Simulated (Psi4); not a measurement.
**C3HN (cyanoacetylene) at CAM-B3LYP/6-31G(d) (spherical functions, sweep point 3)**

What is the energy change on altering one bond length of C3HN (cyanoacetylene) at CAM-B3LYP/6-31G* (spherical functions, sweep point 3)? 

The results are computed with Psi4 1.11.

## (1) The structure to begin with

C3HN: 5 atoms, total charge 0, spin state singlet. SMILES: `C#CC#N`. The coordinates come from a PBE0-D4/def2-TZVP relaxation.

Bond lengths: C1–C2 1.201 Å, C2–C3 1.369 Å, C3–N4 1.154 Å, C1–H5 1.066 Å. Angles: C1–C2–C3 180.0°, C2–C3–N4 180.0°, C2–C1–H5 179.9°.

## (2) The energy at CAM-B3LYP/6-31G(d) (spherical functions, sweep point 3)

File input.inp:

```
memory 1.6 GB

molecule system {
  0 1
  C     -0.137800     1.253000     0.148800
  C     -0.000300     0.068900     0.002100
  C      0.157500    -1.280600    -0.165000
  N      0.291100    -2.418400    -0.305600
  H     -0.260600     2.303500     0.278300
  symmetry c1
}

set basis 6-31G*
set puream true
set scf_type pk
set dft_radial_points 99
set dft_spherical_points 590

result, w = energy("cam-b3lyp", return_wfn=True)
```

Run with:

```console
psi4 -n 1 input.inp input.out
```

input.out, shortened:

```text
[...]
  Running in c1 symmetry.
[...]
  Nuclear repulsion =   77.250015080974137
[...]
  Multiplicity = 1
[...]
  Nalpha       = 13
  Nbeta        = 13
[...]
    Number of basis functions: 58
[...]
   @RKS iter   1:  -169.34979462030287   -7.70867e-01   8.54322e-03 ADIIS/DIIS
[...]
   @RKS iter   8:  -169.47213047801600   -2.48397e-07   8.97501e-07 DIIS
[...]
    Orbital Energies [Eh]
    ---------------------
    Doubly Occupied:
       1A    -14.436617     2A    -10.330574     3A    -10.317605
       4A    -10.313463     5A     -1.011559     6A     -0.889905
       7A     -0.753490     8A     -0.628649     9A     -0.469849
      10A     -0.469849    11A     -0.453282    12A     -0.367519
      13A     -0.367519
[...]
  @RKS Final Energy:  -169.47213047801600
   => Energetics <=
    Nuclear Repulsion Energy =             77.2500150809741370
    One-Electron Energy =                -380.1500700361291365
    Two-Electron Energy =                 150.4761335709201546
    DFT Exchange-Correlation Energy =     -17.0482090937811712
    Empirical Dispersion Energy =           0.0000000000000000
    VV10 Nonlocal Energy =                  0.0000000000000000
    Total Energy =                       -169.4721304780159983
[...]
 Multipole Moments:
 ------------------------------------------------------------------------------------
     Multipole            Electronic (a.u.)      Nuclear  (a.u.)        Total (a.u.)
 ------------------------------------------------------------------------------------
 L = 1.  Multiply by 2.5417464519 to convert [e a0] to [Debye]
 Dipole X            :          0.1450014           -0.3192847           -0.1742833
 Dipole Y            :         -1.2467882            2.7353105            1.4885223
 Dipole Z            :         -0.1542236            0.3381480            0.1839244
 Magnitude           :                                                    1.5099343
[...]
```

Wall time 8.1 s (1 thread of Intel Xeon 6975P-C (Granite Rapids), shared host); peak memory 0.65 GiB.

## (3) The distorted shape at the same level

File job.in:

```
memory 1600 MB

molecule molecule1 {
  0 1
  C     -0.247801     2.200291     0.266161
  C     -0.000300     0.068900     0.002100
  C      0.157500    -1.280600    -0.165000
  N      0.291100    -2.418400    -0.305600
  H     -0.370601     3.250791     0.395661
  symmetry c1
}

set {
  puream true
  scf_type pk
  dft_radial_points 99
  dft_spherical_points 590
}

energy("cam-b3lyp/6-31G*")
```

Run with:

```console
psi4 -n 1 job.in job.out
```

job.out, shortened:

```text
[...]
  Running in c1 symmetry.
[...]
  Nuclear repulsion =   66.230457530256913
[...]
  Multiplicity = 1
[...]
  Nalpha       = 13
  Nbeta        = 13
[...]
    Number of basis functions: 58
[...]
   @RKS iter   1:  -168.14368134315259   -2.91713e-01   1.82251e-02 DIIS/ADIIS
[...]
   @RKS iter  16:  -169.01871331234986    4.62413e-07   5.97884e-07 DIIS
[...]
    Orbital Energies [Eh]
    ---------------------
    Doubly Occupied:
       1A    -14.445961     2A    -10.431529     3A    -10.423903
       4A    -10.346538     5A     -1.022582     6A     -0.830357
       7A     -0.757130     8A     -0.520647     9A     -0.463743
      10A     -0.463740    11A     -0.458833    12A     -0.290525
      13A     -0.290522
[...]
  @RKS Final Energy:  -169.01871331234986
   => Energetics <=
    Nuclear Repulsion Energy =             66.2304575302569134
    One-Electron Energy =                -357.5422898956229005
    Two-Electron Energy =                 139.0217189030244640
    DFT Exchange-Correlation Energy =     -16.7285998500083117
    Empirical Dispersion Energy =           0.0000000000000000
    VV10 Nonlocal Energy =                  0.0000000000000000
    Total Energy =                       -169.0187133123498597
[...]
 Multipole Moments:
 ------------------------------------------------------------------------------------
     Multipole            Electronic (a.u.)      Nuclear  (a.u.)        Total (a.u.)
 ------------------------------------------------------------------------------------
 L = 1.  Multiply by 2.5417464519 to convert [e a0] to [Debye]
 Dipole X            :          0.1996243           -0.3961924           -0.1965681
 Dipole Y            :         -1.7146171            3.3976133            1.6829963
 Dipole Z            :         -0.2120864            0.4202014            0.2081150
 Magnitude           :                                                    1.7071694
[...]
```

It took 12 s on 1 thread of Intel Xeon 6975P-C (Granite Rapids), shared host; peak memory 0.62 GiB.

## (4) Results

At CAM-B3LYP/6-31G* (spherical functions, sweep point 3):

```
                                                         quantity          value
                                        first shape: total energy  -169.47213 Eh
                                       first shape: dipole moment         3.84 D
                                         first shape: HOMO energy      -10.00 eV
                                         first shape: LUMO energy        0.02 eV
                                       first shape: HOMO–LUMO gap       10.02 eV
                                    distorted shape: total energy  -169.01871 Eh
                                   distorted shape: dipole moment         4.34 D
                                     distorted shape: HOMO energy       -7.91 eV
                                     distorted shape: LUMO energy       -3.61 eV
                                   distorted shape: HOMO–LUMO gap        4.30 eV
energy change with the C1–C2 bond stretched from 1.201 to 2.162 Å      12.338 eV
```

**Reading.** With the C1–C2 bond stretched from 1.201 to 2.162 Å the energy rises by 12.34 eV (1190 kJ/mol). The first shape isn't relaxed at this level, so the change isn't measured from a minimum. A restricted reference can't describe the breaking bond well at this length.
